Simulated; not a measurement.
Species: gallium atom, Ga, net charge 0, doublet state.

Quantity: ionisation energy (to the singlet state of charge +1; each state is the SCF solution reached for its spin), in eV. Correlated levels leave the core frozen unless marked. UHF or UKS for open shells. No spin-orbit coupling. Frozen are the shells of the preceding noble gas and the d and f shells that filled before the atom's block. Non-relativistic. CBS(X,Y): correlation extrapolated as X^-3; Hartree-Fock from the larger set.

```tsv
level	program	ionisation energy (eV)
r2SCAN/def2-TZVPD	unnamed code	6.12
PBE0/def2-TZVPD	unnamed code	?
wB97M-V/def2-TZVPD	unnamed code	?
wB97X-V/def2-TZVPD	unnamed code	5.88
SCS-MP2/def2-TZVPPD	unnamed code	5.73
CCSD/aug-cc-pVTZ	unnamed code	5.82
CCSD(T)/CBS(aug-cc-pVTZ,aug-cc-pVQZ)	unnamed code	5.89
```

Task: Some entries are withheld; supply them.

Result: 
- PBE0/def2-TZVPD, ionisation energy (eV): 6.00
- wB97M-V/def2-TZVPD, ionisation energy (eV): 5.86

The program is a first-principles code.
